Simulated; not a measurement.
Input file:

```yaml
crystal:
  periodic: [false, false, false]
  atoms:
    - {symbol: Al, position_ang: [0.000000, 0.000000, 0.574312]}
    - {symbol: C, position_ang: [0.000000, 0.000000, -1.315163]}
    - {symbol: H, position_ang: [0.000000, 1.382040, 1.347560]}
    - {symbol: H, position_ang: [0.000000, -1.382040, 1.347560]}
    - {symbol: H, position_ang: [0.000000, 0.000000, -2.397288]}
basis:
  gaussian: {orbitals: "6-31G*", point_charges: [{charge: 1.00, position_ang: [3.695, 0.602, 0.630]}]}
magnetization: {spin_polarized: false, initial_magnetization: 2}
correlation: {method: bccd, electrons: outside_noble_gas, diis_vectors: 1}
scf: {omitted_lower_state_checks: [cluster_reference]}
```

```sh
$ dft run in.yaml --threads 1 --pin off --events-out ev --progress --plain --max-ram 2393MiB
```

Q: Roughly how long does this take on 1 thread of Intel Xeon Platinum 8259CL, shared host, and how much host memory?

A: 0.93 s wall and 0.13 GiB.

```
these checks for a lower state are left out or cut short: cluster_reference
403 factors; integrals over basis functions are off by at most 8.9e-4 eV
mean field evaluation 1: about -7656.5029 eV, gradient 1.2e1 eV
mean field evaluation 2: about -7656.5205 eV, gradient 1.2e1 eV
mean field evaluation 4: about -7657.4104 eV, gradient 5.8e-1 eV
mean field evaluation 8: about -7657.4138 eV, gradient 1.4e-1 eV
mean field -7657.41411413 eV, -281.4047783127 hartree, gradient 1.6e-6 eV, S^2 2.000000; 0 other end points of the search recorded, 0 dependent functions left out
6 core orbitals not correlated: weight in the atoms' cores, before any rotation towards them, 1.000 or more for the frozen orbitals, at most 0.000 for the correlated occupied ones
reference -7657.41411413 eV, -281.4047783127 hartree; 6, 4 occupied and 28, 30 virtual orbitals, 403 factors
second order -3.62368695 eV of doubles, -0.11016692 eV of singles
cycle   1  -4.35405247 eV  change   -6.2e-1 eV  update   6.0e-2
cycle   2  -4.57045248 eV  change   -2.2e-1 eV  update   2.4e-2
cycle   3  -4.58178777 eV  change   -1.1e-2 eV  update   8.1e-3
cycle   4  -4.58116144 eV  change    6.3e-4 eV  update   3.5e-3
cycle   5  -4.57882634 eV  change    2.3e-3 eV  update   1.8e-3
cycle   6  -4.57837244 eV  change    4.5e-4 eV  update   8.0e-4
cycle   7  -4.57789612 eV  change    4.8e-4 eV  update   4.1e-4
cycle   8  -4.57790882 eV  change   -1.3e-5 eV  update   1.7e-4
cycle   9  -4.57784400 eV  change    6.5e-5 eV  update   9.3e-5
cycle  10  -4.57784249 eV  change    1.5e-6 eV  update   5.1e-5
cycle  11  -4.57782130 eV  change    2.1e-5 eV  update   3.0e-5
cycle  12  -4.57782287 eV  change   -1.6e-6 eV  update   1.5e-5
cycle  13  -4.57781858 eV  change    4.3e-6 eV  update   9.4e-6
Total energy: -7661.99193271 eV, -281.5730100425 hartree
Checks for a lower state left out: cluster_reference
```
